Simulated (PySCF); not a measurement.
# C6H8 (Bicyclo[3.1.0]hex-2-ene): levels of theory compared

Aim: a comparison of 5 runs (HF/3-21G, HF/def2-SVP, PBE0/def2-SVP, TPSS/6-31G**, MP2/STO-3G) of C6H8 (Bicyclo[3.1.0]hex-2-ene). 

Program for the calculation: PySCF 2.14.0.

## 1. The system as given

The species is C6H8 (14 atoms), meant as a singlet with charge 0. SMILES: `C1=CC2CC2C1`. The shape is that of a PBE0-D4/def2-TZVP optimisation. This is one conformer, not always the lowest.

Bond lengths: C1–C2 1.331 Å, C2–C3 1.483 Å, C3–C4 1.506 Å, C3–C5 1.513 Å, C4–C5 1.495 Å, C1–C6 1.504 Å, C5–C6 1.517 Å, C1–H7 1.084 Å, C2–H8 1.084 Å, C3–H9 1.083 Å, C4–H10 1.084 Å, C4–H11 1.084 Å, C5–H12 1.082 Å, C6–H13 1.096 Å, C6–H14 1.096 Å. Some angles: C1–C2–C3 111.7°, C2–C1–C6 112.0°, C2–C3–C4 114.5°, C2–C3–C5 104.9°, C4–C3–C5 59.4°, C3–C4–C5 60.6°, C3–C5–C4 60.1°, C3–C5–C6 107.6°, C4–C5–C6 118.2°, C1–C6–C5 103.6°.

## 2. Energy and forces at HF/3-21G (run 1)

start.xyz

```xyz
14

C      0.120480     1.147010     0.986880
C     -0.555550     1.319690    -0.146750
C     -0.776700     0.035530    -0.854220
C      0.483690    -0.659070    -1.297280
C     -0.123560    -1.009730     0.023300
C      0.399670    -0.305620     1.261530
H      0.456960     1.944230     1.639040
H     -0.876720     2.276000    -0.542520
H     -1.698580    -0.149480    -1.392340
H      1.394370    -0.070430    -1.313020
H      0.399820    -1.397260    -2.086150
H     -0.567490    -1.991530     0.126500
H      1.465700    -0.496140     1.430170
H     -0.122090    -0.643190     2.164830
```

input.py

```python
# Bicyclo[3.1.0]hex-2-ene
import pyscf.grad
from pyscf import gto

mol = gto.M(
    atom='start.xyz',
    basis='3-21g',
    max_memory=1860,
    verbose=3,
    charge=0,
    spin=0,
)

mf = mol.RHF()
mf.conv_tol = 1e-10
mf.kernel()
if not mf.converged:
    mf = mf.newton().run(mf.mo_coeff, mf.mo_occ)

etot = mf.e_tot
print('Final energy', etot)
grad = mf.Gradients().kernel()
mf.analyze()
```

On the command line:

```
$ OMP_NUM_THREADS=1 python input.py
```

What it wrote:

```text
converged SCF energy = -230.513658030262
[... 13 lines left out ...]
MO #4   energy= -11.1668162743562  occ= 2
[... 5 lines left out ...]
MO #10  energy= -0.826796868546326 occ= 2
[... 5 lines left out ...]
MO #16  energy= -0.563571133814778 occ= 2
[... 5 lines left out ...]
MO #22  energy= -0.326947520639832 occ= 2
[... 5 lines left out ...]
MO #28  energy= 0.343203456089402  occ= 0
[... 5 lines left out ...]
MO #34  energy= 0.439848410367486  occ= 0
[... 5 lines left out ...]
MO #40  energy= 0.94897360807005   occ= 0
[... 5 lines left out ...]
MO #46  energy= 1.05108986133757   occ= 0
[... 5 lines left out ...]
MO #52  energy= 1.23527408761919   occ= 0
[... 5 lines left out ...]
MO #58  energy= 1.37764569391136   occ= 0
[... 5 lines left out ...]
MO #64  energy= 1.66992637505182   occ= 0
[... 5 lines left out ...]
MO #70  energy= 2.62068646755643   occ= 0
[... 15 lines left out ...]
Dipole moment(X, Y, Z, Debye):  0.01126, -0.19949, -0.00263
```

Run time: 6.9 s. Hardware: 1 thread of Intel Xeon at 2.50GHz (Skylake/Cascade Lake), shared host; peak memory 0.14 GiB.

## 3. Energy and gradient at HF/def2-SVP (run 2)

job.py

```python
# Bicyclo[3.1.0]hex-2-ene
import pyscf.grad
from pyscf import gto

mol = gto.Mole()
mol.atom = '''
C    0.120480   1.147010   0.986880
C   -0.555550   1.319690  -0.146750
C   -0.776700   0.035530  -0.854220
C    0.483690  -0.659070  -1.297280
C   -0.123560  -1.009730   0.023300
C    0.399670  -0.305620   1.261530
H    0.456960   1.944230   1.639040
H   -0.876720   2.276000  -0.542520
H   -1.698580  -0.149480  -1.392340
H    1.394370  -0.070430  -1.313020
H    0.399820  -1.397260  -2.086150
H   -0.567490  -1.991530   0.126500
H    1.465700  -0.496140   1.430170
H   -0.122090  -0.643190   2.164830
'''
mol.spin = 0
mol.verbose = 4
mol.basis = 'def2-svp'
mol.max_memory = 1860
mol.build()

hf = mol.RHF()
hf.conv_tol = 1e-10
hf.kernel()
if not hf.converged:
    hf = hf.newton().run(hf.mo_coeff, hf.mo_occ)

etot = hf.e_tot
print(f'total energy: {etot:.8f} hartree')
grad = hf.Gradients().kernel()
hf.analyze()
```

On the command line:

```
$ OMP_NUM_THREADS=1 python job.py
```

What it wrote:

```text
PySCF version 2.14.0

[... 95 lines left out ...]
MO #4   energy= -11.2268497868373  occ= 2
[... 11 lines left out ...]
MO #16  energy= -0.564874886631961 occ= 2
[... 11 lines left out ...]
MO #28  energy= 0.258604611940384  occ= 0
[... 11 lines left out ...]
MO #40  energy= 0.601283089677382  occ= 0
[... 11 lines left out ...]
MO #52  energy= 0.885508385038881  occ= 0
[... 11 lines left out ...]
MO #64  energy= 1.04427966984771   occ= 0
[... 11 lines left out ...]
MO #76  energy= 1.82169198236925   occ= 0
[... 11 lines left out ...]
MO #88  energy= 2.13373383187594   occ= 0
[... 11 lines left out ...]
MO #100 energy= 2.46249002576702   occ= 0
[... 11 lines left out ...]
MO #112 energy= 2.9860225298345    occ= 0
[... 11 lines left out ...]
MO #124 energy= 3.74844986656645   occ= 0
[... 102 lines left out ...]
pop of  9 H 2s            0.00894
pop of  9 H 2px           0.00137
pop of  9 H 2py           0.00065
pop of  9 H 2pz           0.00021
pop of  10 H 1s           0.90205
pop of  10 H 2s           0.00897
pop of  10 H 2px          0.00020
pop of  10 H 2py          0.00087
pop of  10 H 2pz          0.00111
pop of  11 H 1s           0.90384
pop of  11 H 2s           0.00901
pop of  11 H 2px          0.00044
pop of  11 H 2py          0.00153
pop of  11 H 2pz          0.00021
pop of  12 H 1s           0.91182
pop of  12 H 2s           0.00776
pop of  12 H 2px          0.00163
pop of  12 H 2py          0.00012
pop of  12 H 2pz          0.00010
pop of  13 H 1s           0.91163
pop of  13 H 2s           0.00797
pop of  13 H 2px          0.00039
pop of  13 H 2py          0.00020
pop of  13 H 2pz          0.00125
 ** Mulliken atomic charges  **
charge of    0C =     -0.11060
charge of    1C =     -0.09847
charge of    2C =     -0.08768
charge of    3C =     -0.17286
charge of    4C =     -0.07558
charge of    5C =     -0.13500
charge of    6H =      0.08841
charge of    7H =      0.09134
charge of    8H =      0.08575
charge of    9H =      0.08579
charge of   10H =      0.08681
charge of   11H =      0.08497
charge of   12H =      0.07857
charge of   13H =      0.07856
Dipole moment(X, Y, Z, Debye): -0.02081, -0.22727,  0.00905
```

It took 64 s on 1 thread of Intel Xeon at 2.50GHz (Skylake/Cascade Lake), shared host; peak memory 0.34 GiB.

Run 3 isn't shown in full; the table further down has it.

## 4. Energy and gradient at TPSS/6-31G(d,p) (spherical functions) (run 4)

run.py

```python
from pyscf import gto, dft

system = gto.Mole()
system.atom = '''
C    0.120480   1.147010   0.986880
C   -0.555550   1.319690  -0.146750
C   -0.776700   0.035530  -0.854220
C    0.483690  -0.659070  -1.297280
C   -0.123560  -1.009730   0.023300
C    0.399670  -0.305620   1.261530
H    0.456960   1.944230   1.639040
H   -0.876720   2.276000  -0.542520
H   -1.698580  -0.149480  -1.392340
H    1.394370  -0.070430  -1.313020
H    0.399820  -1.397260  -2.086150
H   -0.567490  -1.991530   0.126500
H    1.465700  -0.496140   1.430170
H   -0.122090  -0.643190   2.164830
'''
system.max_memory = 1860
system.verbose = 4
system.basis = '6-31g**'
system.charge = 0
system.spin = 0
system.build()

mf = dft.RKS(system)
mf.xc = 'tpss'
mf.grids.level = 5
mf.conv_tol = 1e-10
mf.kernel()
if not mf.converged:
    mf = mf.newton().run(mf.mo_coeff, mf.mo_occ)

etot = mf.e_tot
print(f'total energy: {etot:.8f} hartree')
grad = mf.nuc_grad_method().kernel()
dip = mf.dip_moment()
pop, q = mf.mulliken_pop()
```

On the command line:

```
$ OMP_NUM_THREADS=1 python run.py
```

What it wrote:

```text
PySCF version 2.14.0

[... 85 lines left out ...]
converged SCF energy = -233.451071070133
total energy: -233.45107107 hartree
[... 12 lines left out ...]
Dipole moment(X, Y, Z, Debye): -0.02191, -0.25404,  0.00032
[... 100 lines left out ...]
pop of  9 H 1s            0.53751
pop of  9 H 2s            0.32754
pop of  9 H 2px           0.00513
pop of  9 H 2py           0.00375
pop of  9 H 2pz           0.00219
pop of  10 H 1s           0.54047
pop of  10 H 2s           0.32855
pop of  10 H 2px          0.00208
pop of  10 H 2py          0.00446
pop of  10 H 2pz          0.00463
pop of  11 H 1s           0.54255
pop of  11 H 2s           0.33139
pop of  11 H 2px          0.00361
pop of  11 H 2py          0.00589
pop of  11 H 2pz          0.00189
pop of  12 H 1s           0.53760
pop of  12 H 2s           0.33142
pop of  12 H 2px          0.00597
pop of  12 H 2py          0.00242
pop of  12 H 2pz          0.00231
pop of  13 H 1s           0.53903
pop of  13 H 2s           0.33180
pop of  13 H 2px          0.00324
pop of  13 H 2py          0.00259
pop of  13 H 2pz          0.00486
 ** Mulliken atomic charges  **
charge of    0C =     -0.13335
charge of    1C =     -0.04174
charge of    2C =     -0.14896
charge of    3C =     -0.23571
charge of    4C =     -0.13864
charge of    5C =     -0.20728
charge of    6H =      0.09714
charge of    7H =      0.09906
charge of    8H =      0.11238
charge of    9H =      0.12388
charge of   10H =      0.11981
charge of   11H =      0.11466
charge of   12H =      0.12027
charge of   13H =      0.11848
```

It took 3.5 min on 1 thread of Intel Xeon at 2.50GHz (Skylake/Cascade Lake), shared host; peak memory 1.3 GiB.

## 5. Energy and forces at MP2/STO-3G (run 5)

calc.py

```python
import pyscf.grad
from pyscf import gto, scf, mp

system = gto.Mole()
system.atom = '''
C        0.120480       1.147010       0.986880
C       -0.555550       1.319690      -0.146750
C       -0.776700       0.035530      -0.854220
C        0.483690      -0.659070      -1.297280
C       -0.123560      -1.009730       0.023300
C        0.399670      -0.305620       1.261530
H        0.456960       1.944230       1.639040
H       -0.876720       2.276000      -0.542520
H       -1.698580      -0.149480      -1.392340
H        1.394370      -0.070430      -1.313020
H        0.399820      -1.397260      -2.086150
H       -0.567490      -1.991530       0.126500
H        1.465700      -0.496140       1.430170
H       -0.122090      -0.643190       2.164830
'''
system.verbose = 3
system.max_memory = 1860
system.charge = 0
system.basis = 'sto-3g'
system.build()

myscf = scf.RHF(system)
myscf.conv_tol = 1e-10
myscf.kernel()
if not myscf.converged:
    myscf = myscf.newton().run(myscf.mo_coeff, myscf.mo_occ)

pt = mp.MP2(myscf, frozen=6).run()
energy = pt.e_tot
print('Final energy', energy)
grad = pt.Gradients().kernel()
dip = myscf.dip_moment()
pop, q = myscf.mulliken_pop()
```

On the command line:

```
$ OMP_NUM_THREADS=1 python calc.py
```

What it wrote:

```text
converged SCF energy = -229.03566219331
E(RMP2) = -229.358875746899  E_corr = -0.323213553589289
E(SCS-RMP2) = -229.3808783377  E_corr = -0.345216144390707
Final energy -229.3588757468988
--------------- RMP2 gradients ---------------
         x                y                z
0 C    -0.0062959409    -0.0163605851    -0.0113934271
1 C     0.0082465615    -0.0239138654     0.0079892596
2 C     0.0202302219     0.0049227761     0.0132562964
3 C    -0.0191745097    -0.0002909788     0.0170579174
4 C     0.0094642034     0.0193898010    -0.0082686284
5 C    -0.0133162524     0.0129220096    -0.0201519549
6 H    -0.0034138182    -0.0087304383    -0.0092887161
7 H     0.0039443240    -0.0114247860     0.0051917686
8 H     0.0118420449     0.0019052937     0.0063657783
9 H    -0.0114656921    -0.0042526585     0.0012230993
10 H    -0.0001388609     0.0076665487     0.0095763898
11 H     0.0052664528     0.0128303602    -0.0025240139
12 H    -0.0104708403     0.0014483523    -0.0010912783
13 H     0.0052821061     0.0038881704    -0.0079424908
----------------------------------------------
Dipole moment(X, Y, Z, Debye):  0.03312, -0.12676,  0.04529
 ** Mulliken pop  **
pop of  0 C 1s            1.99294
pop of  0 C 2s            1.14834
pop of  0 C 2px           0.99539
pop of  0 C 2py           0.94543
pop of  0 C 2pz           0.98347
pop of  1 C 1s            1.99290
pop of  1 C 2s            1.14351
pop of  1 C 2px           0.99602
pop of  1 C 2py           0.95601
pop of  1 C 2pz           0.97284
pop of  2 C 1s            1.99209
pop of  2 C 2s            1.14394
pop of  2 C 2px           0.96305
pop of  2 C 2py           0.92150
pop of  2 C 2pz           1.05514
pop of  3 C 1s            1.99216
pop of  3 C 2s            1.15651
pop of  3 C 2px           0.95939
pop of  3 C 2py           1.04185
pop of  3 C 2pz           0.98371
pop of  4 C 1s            1.99213
pop of  4 C 2s            1.14652
pop of  4 C 2px           1.06021
pop of  4 C 2py           0.97841
pop of  4 C 2pz           0.88601
pop of  5 C 1s            1.99198
pop of  5 C 2s            1.17363
pop of  5 C 2px           1.00617
pop of  5 C 2py           0.95518
pop of  5 C 2pz           0.97787
pop of  6 H 1s            0.94159
pop of  7 H 1s            0.93959
pop of  8 H 1s            0.93483
pop of  9 H 1s            0.93366
pop of  10 H 1s           0.93225
pop of  11 H 1s           0.93604
pop of  12 H 1s           0.93879
pop of  13 H 1s           0.93895
 ** Mulliken atomic charges  **
charge of    0C =     -0.06557
charge of    1C =     -0.06129
charge of    2C =     -0.07573
charge of    3C =     -0.13362
charge of    4C =     -0.06329
charge of    5C =     -0.10482
charge of    6H =      0.05841
charge of    7H =      0.06041
charge of    8H =      0.06517
charge of    9H =      0.06634
charge of   10H =      0.06775
charge of   11H =      0.06396
charge of   12H =      0.06121
charge of   13H =      0.06105
```

Run time: 9.9 s. Hardware: 1 thread of Intel Xeon at 2.50GHz (Skylake/Cascade Lake), shared host; peak memory 0.13 GiB.

## 6. The series

```csv
run,level,integration grid,frozen core orbitals,energy (Eh),dipole moment (D) of the reference,HOMO energy (eV),LUMO energy (eV),wall time
1,HF/3-21G,–,–,-230.513658,0.20,-8.90,5.04,6.9 s
2,HF/def2-SVP,–,–,-231.643622,0.23,-9.01,4.65,64 s
3,PBE0/def2-SVP,5,–,-232.955572,0.27,-6.58,0.63,3.5 min
4,TPSS/6-31G** (spherical functions),5,–,-233.451071,0.25,-5.23,0.06,3.5 min
5,MP2/STO-3G,–,6,-229.358876,0.14,-7.55,8.48,9.9 s
```

## 7. Summary of results

| quantity | value |
| --- | --- |
| run 5: total energy | -229.35888 Eh |
| run 5: dipole moment (Hartree–Fock density) | 0.14 D |
| run 5: HOMO energy (Hartree–Fock orbitals) | -7.55 eV |
| run 5: LUMO energy (Hartree–Fock orbitals) | 8.48 eV |
| run 5: HOMO–LUMO gap (Hartree–Fock orbitals) | 16.03 eV |
| run 5: correlation energy (6 core orbitals frozen) | -323.2 mEh |
| run 5: largest force on an atom | 1.409 eV/Å |

Over runs 1, 2, 3, 4 the dipole moment (its size) runs from 0.20 D (HF/3-21G) to 0.27 D (PBE0/def2-SVP). The two ends differ in method and basis. Over runs 1, 2, 3, 4 the HOMO–LUMO gap runs from 5.29 eV (TPSS/6-31G**) to 13.93 eV (HF/3-21G). Totals of different functionals can't be ranked against each other. In run 5 the basis is minimal, so the values are rough. All runs together took 8.3 min, the longest 3.5 min.
